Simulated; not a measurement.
The input, for the program:

```yaml
crystal:
  periodic: [false, false, false]
  atoms:
    - {symbol: Ge, position_ang: [0.000000, 0.000000, 0.000000]}
    - {symbol: C, position_ang: [0.000000, 0.000000, 2.606000]}
basis:
  gaussian: {orbitals: 6-31G}
correlation: {active_space: {window: {electrons: 8, orbitals: 5}, fixed_orbitals: true}}
scf: {lower_state_search: light}
output: {forces: true}
```

```sh
$ dft run in.yaml --threads 1 --pin off --events-out ev --progress --plain --max-ram 2393MiB
```

Log:

```
377 factors; integrals over basis functions are off by at most 5.9e-4 eV
mean field evaluation 1: about -57485.4724 eV, gradient 6.2e0 eV
mean field evaluation 2: about -57485.4912 eV, gradient 6.3e0 eV
mean field evaluation 4: about -57485.7148 eV, gradient 1.3e0 eV
mean field evaluation 8: about -57485.6760 eV, gradient 3.9e-1 eV
mean field evaluation 16: about -57485.9556 eV, gradient 3.0e-4 eV
mean field evaluation 32: about -57484.9092 eV, gradient 3.0e-4 eV
mean field evaluation 64: about -57485.9556 eV, gradient 2.4e-6 eV
mean field evaluation 96: about -57485.7958 eV, gradient 1.6e0 eV
mean field evaluation 128: about -57485.9540 eV, gradient 1.5e-1 eV
mean field evaluation 160: about -57485.9554 eV, gradient 8.2e-2 eV
mean field evaluation 192: about -57485.6684 eV, gradient 7.2e-2 eV
mean field evaluation 224: about -57485.6794 eV, gradient 3.1e-1 eV
mean field evaluation 256: about -57485.6708 eV, gradient 9.5e-2 eV
mean field -57485.95563897 eV, -2112.5699043519 hartree, gradient 6.4e-6 eV, S^2 0.000000; 9 other end points of the search recorded, 0 dependent functions left out
reference -57485.95563897 eV, -2112.5699043519 hartree; 19, 19 occupied and 19, 19 virtual orbitals, 377 factors
state -57486.18127742 eV, -2112.5781964119 hartree
the calculation of the forces begins
Total energy: -57486.18127742 eV, -2112.5781964119 hartree
Atom 0 at     0.000000     0.000000     0.000000 Å, force    -0.000000    -0.000000     3.002591 eV/Å
Atom 1 at     0.000000     0.000000     2.606000 Å, force     0.000000     0.000000    -3.002591 eV/Å
Dipole moment:    -0.000000     0.000000    -0.113263 e Å
```

Natural occupations: 2.0000 1.9999 1.9992 1.4955 0.5054.

Forces (eV/Å):
```
Ge   0.000  0.000  3.003
C    0.000  0.000 -3.003
```

Ran on 1 thread of AMD EPYC 7R43, shared host: 5.5 s wall, 0.17 GiB peak host memory.
